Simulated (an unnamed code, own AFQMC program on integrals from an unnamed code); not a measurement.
# BNH (quartet): quantum Monte Carlo beside coupled cluster, 6-31G, part 2 of 2

unnamed code, Gaussian basis, and an in-house AFQMC program on its integrals; all values are calculated; 6-31G, frozen cores. Earlier steps stand in the parts before.

## Step 14: Phaseless AFQMC, CISD trial on UHF

It reads the integrals that the CCSD(T) run on this determinant wrote.

Run with:

```sh
$ afqmc ham --method phaseless --trial cisd --walkers 160 --populations 1 --least-time 40 --time-step 0.005 --steps-per-block 50 --equilibration-blocks 28 --max-blocks 300 --target-error 0.00036 --factor-cut 1e-05 --start spin_pure --seed 1389 --release-times 0.24,0.51,0.99,1.62,2.4 --release-step 0.03 --release-every 4 --taylor-order 6
```

Output:

```text
orbitals 18  electrons 6 3  factors 110 of 290
reference energy -79.45812842 Eh
CCSD correlation -0.10165560 Eh in 11 cycles, weight of the determinant in the CISD state 0.9436
energy of the start -79.559583 Eh
 block  time / (1/Eh)  mean weight  energy / Eh
     1     0.250  1.0007  -79.559187
     2     0.500  1.0009  -79.559274
     3     0.750  1.0002  -79.560392
     4     1.000  1.0013  -79.560985
     5     1.250  1.0002  -79.560446
     6     1.500  1.0007  -79.561227
     7     1.750  0.9993  -79.561258
     8     2.000  0.9995  -79.561839
     9     2.250  1.0003  -79.561471
    10     2.500  1.0000  -79.561391
    13     3.250  1.0003  -79.561742
    17     4.250  1.0007  -79.561814
    21     5.250  1.0000  -79.561475
    25     6.250  1.0009  -79.561049
    29     7.250  1.0006  -79.561715
    33     8.250  0.9998  -79.560879
    37     9.250  0.9999  -79.561079
    41    10.250  0.9998  -79.560792
    45    11.250  1.0006  -79.561327
    49    12.250  1.0002  -79.560747
    53    13.250  1.0001  -79.561362
    57    14.250  0.9993  -79.561826
    61    15.250  1.0000  -79.559974
    65    16.250  1.0002  -79.561399
    69    17.250  1.0008  -79.561604
    73    18.250  0.9996  -79.561333
    77    19.250  0.9991  -79.560643
    81    20.250  1.0002  -79.560604
    85    21.250  1.0008  -79.560495
    89    22.250  0.9999  -79.562865
    93    23.250  1.0004  -79.561155
    97    24.250  0.9988  -79.560462
   101    25.250  1.0006  -79.559938
   105    26.250  0.9998  -79.562282
   109    27.250  1.0003  -79.561272
   113    28.250  1.0002  -79.562764
   117    29.250  0.9999  -79.562237
   121    30.250  0.9995  -79.561791
   125    31.250  0.9995  -79.561157
   129    32.250  1.0037  -79.562568
   133    33.250  1.0004  -79.562865
   137    34.250  0.9994  -79.562635
   141    35.250  1.0004  -79.561355
   145    36.250  1.0006  -79.561150
   149    37.250  1.0000  -79.561008
   153    38.250  0.9997  -79.562028
   157    39.250  0.9998  -79.561035
   161    40.250  1.0003  -79.561904
   165    41.250  1.0016  -79.561111
   169    42.250  1.0017  -79.562179
   173    43.250  1.0004  -79.560527
   177    44.250  0.9996  -79.561724
   181    45.250  0.9961  -79.560862
   185    46.250  1.0000  -79.561960
blocks merged  error / Eh  count
     1  0.000069  160
     2  0.000084  80
     4  0.000101  40
     8  0.000103  20
    16  0.000135  10
released: time / (1/Eh)  energy / Eh  error  mean overlap
  0.24  -79.561563  0.000129  0.9971
  0.51  -79.561820  0.000116  0.9882
  0.99  -79.561873  0.000101  0.9830
  1.62  -79.561701  0.000108  0.9822
  2.40  -79.561409  0.000134  0.9918
energy -79.561446 +/- 0.000103 Eh
```

Energy -2164.9772 ± 0.0028 eV. Caveats: constraint bias not in the error.

## Step 15: Phaseless AFQMC, single-determinant trial on UHF (settings varied)

It reads the integrals that the CCSD(T) run on this determinant wrote.

Run with:

```sh
$ afqmc ham --method phaseless --trial hf --walkers 80 --populations 1 --least-time 40 --time-step 0.02 --steps-per-block 10 --equilibration-blocks 15 --max-blocks 100 --target-error 0.00072 --factor-cut 1e-05 --start spin_pure --seed 5767 --taylor-order 6
```

Output:

```text
orbitals 18  electrons 6 3  factors 110 of 290
reference energy -79.45812842 Eh
CCSD correlation -0.10165560 Eh in 11 cycles, weight of the determinant in the CISD state 0.9436
energy of the start -79.458657 Eh
 block  time / (1/Eh)  mean weight  energy / Eh
     1     0.200  1.0061  -79.493973
     2     0.400  1.0024  -79.512333
     3     0.600  1.0053  -79.526024
     4     0.800  0.9956  -79.529155
     5     1.000  1.0051  -79.533005
     6     1.200  1.0021  -79.544278
     7     1.400  1.0051  -79.545697
     8     1.600  1.0073  -79.553564
     9     1.800  0.9991  -79.543991
    10     2.000  1.0000  -79.538938
    11     2.200  1.0020  -79.546235
    13     2.600  0.9993  -79.556416
    15     3.000  1.0021  -79.557315
    17     3.400  1.0040  -79.572673
    19     3.800  1.0012  -79.573527
    21     4.200  0.9867  -79.549055
    23     4.600  0.9981  -79.570737
    25     5.000  1.0015  -79.554465
    27     5.400  1.0075  -79.566805
    29     5.800  1.0028  -79.574256
    31     6.200  1.0031  -79.561294
    33     6.600  0.9948  -79.569405
    35     7.000  0.9975  -79.569342
    37     7.400  0.9962  -79.560794
    39     7.800  0.9926  -79.562272
    41     8.200  0.9994  -79.566853
    43     8.600  0.9979  -79.579698
    45     9.000  1.0034  -79.586572
    47     9.400  1.0003  -79.576300
    49     9.800  1.0038  -79.571252
    51    10.200  1.0000  -79.565427
    53    10.600  1.0000  -79.559555
    55    11.000  1.0067  -79.563338
    57    11.400  0.9962  -79.558482
    59    11.800  0.9976  -79.552858
    61    12.200  1.0033  -79.565067
    63    12.600  1.0058  -79.577962
    65    13.000  1.0010  -79.579516
    67    13.400  0.9982  -79.577750
    69    13.800  0.9964  -79.553588
    71    14.200  0.9978  -79.554875
    73    14.600  1.0039  -79.549965
    75    15.000  1.0022  -79.548093
    77    15.400  1.0057  -79.558630
    79    15.800  1.0033  -79.558792
    81    16.200  0.9978  -79.556838
    83    16.600  1.0007  -79.583259
    85    17.000  1.0039  -79.559052
    87    17.400  0.9993  -79.545843
    89    17.800  1.0067  -79.583089
    91    18.200  1.0039  -79.548263
    93    18.600  0.9982  -79.549675
    95    19.000  0.9982  -79.539247
    97    19.400  0.9991  -79.537134
    99    19.800  0.9991  -79.549185
   101    20.200  1.0010  -79.552213
   103    20.600  1.0037  -79.555937
   105    21.000  1.0012  -79.562457
   107    21.400  0.9956  -79.573876
   109    21.800  0.9966  -79.570621
   111    22.200  0.9969  -79.544326
   113    22.600  0.9933  -79.561935
   115    23.000  0.9987  -79.579875
blocks merged  error / Eh  count
     1  0.001193  100
     2  0.001520  50
     4  0.001904  25
     8  0.002293  12
energy -79.561957 +/- 0.001904 Eh
```

Energy -2164.9911 ± 0.0518 eV. The run doesn't count as converged. Caveats: constraint bias not in the error; error not settled; error above the target. The error still grows with block length (0.0413 to 0.0624 eV), so the bar may be too small.

## Step 16: All levels side by side

The full CI on restricted orbitals is not used as the yardstick for these unrestricted rows.

On the UHF determinant, counted from CCSDTQ (a yardstick, not exact):

| level | energy (eV) | from CCSDTQ (meV) | statistical error (meV) |
| --- | --- | --- | --- |
| HF | -2162.1658 | +2820.6 |  |
| MP2 | -2164.3356 | +650.8 |  |
| CCSD | -2164.9320 | +54.4 |  |
| CCSD(T) | -2164.9711 | +15.3 |  |
| CCSDT(Q) | -2164.9860 | +0.5 |  |
| CCSDTQ | -2164.9865 | 0.0 |  |
| Phaseless AFQMC, CISD trial, step 0.005, 160 walkers | -2164.9772 | +9.2 | 2.8 |

The functionals' totals stand on their own zeros and serve differences with other points: PBE -2170.338 eV; r2SCAN -2172.113 eV; PBE0 -2170.747 eV; B3LYP -2173.572 eV; wB97M-V -2172.479 eV; B2PLYP -2170.502 eV.

## Step 17: Summary of results

The summary covers parts 1 to 2.

| quantity | value |
| --- | --- |
| CCSD(T) on UHF from CCSDTQ | +15.3 meV |
| Phaseless AFQMC, CISD trial on UHF from CCSDTQ | +9.2 ± 2.8 meV |

**Reading.** On UHF the phaseless walk with the CISD trial lies +9.2 meV from CCSDTQ, 3 times its error bar. Error bars are statistical and leave out the constraint, the time step and what remains of the start.
